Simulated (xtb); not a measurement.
The xtb input:
```
$ xtb mol.xyz --gfn 2 --chrg 0 --uhf 3 --json

# file mol.xyz
10

C      0.00186015     0.10449024     0.56640373
C     -0.00172720     1.41771511    -0.19203030
C      0.00006446    -1.22825686    -0.25191409
H     -0.88084995     0.06118922     1.22991746
H      0.88915671     0.06252487     1.22385812
H      0.00293214    -2.12288703     0.38856881
H      0.88547984     1.38891864    -0.89834554
H     -0.89370483     1.38757606    -0.89225478
H     -0.88482823    -1.27117245    -0.89022816
H      0.88062988    -1.26984023    -0.89627193
```

This is the n-propyl radical, set to a quartet (three unpaired electrons). That is an excited state, as the ground state is a doublet, and the geometry isn't relaxed for it.

What does this run give for the total energy, partial charges in atom order, dipole moment?


```yaml
total_energy: -9.386766 Ha
partial_charges_in_atom_order: C1 -0.15, C2 -0.14, C3 -0.17, H4 0.12, H5 0.12, H6 -0.02, H7 0.06, H8 0.06, H9 0.06, H10 0.06
dipole_moment: 0.29 D
```
